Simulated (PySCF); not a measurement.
Ligand series Pt(CO)3L. All species are isolated molecules in the gas phase. One relaxed conformer stands for each flexible species; it need not be the lowest. Multiplicities are imposed; where one is given, others were not computed. Strings in code marks are SMILES.

All values below come from PySCF 2.14.0 with B3LYP-D3(BJ)/def2-TZVP // TPSS-D3(BJ)/def2-SVP. All candidates: neutral, multiplicity 1. B3LYP has the VWN-RPA correlation part, as in Gaussian. 

```
Item             Result
-------------  --------
HOMO           -7.22 eV
dipole moment    1.11 D
HOMO–LUMO gap   7.43 eV
```

### Question
Identify which member has these values.
(A) `C=C`
(B) `c1ccncc1`
(C) `[C-]#[S+]`
(D) `S`

### Answer
D, `S`. The others give `C=C`: -7.61 eV, 0.00 D, 7.39 eV; `c1ccncc1`: -7.20 eV, 2.24 D, 6.09 eV; `[C-]#[S+]`: -8.69 eV, 1.86 D, 6.06 eV
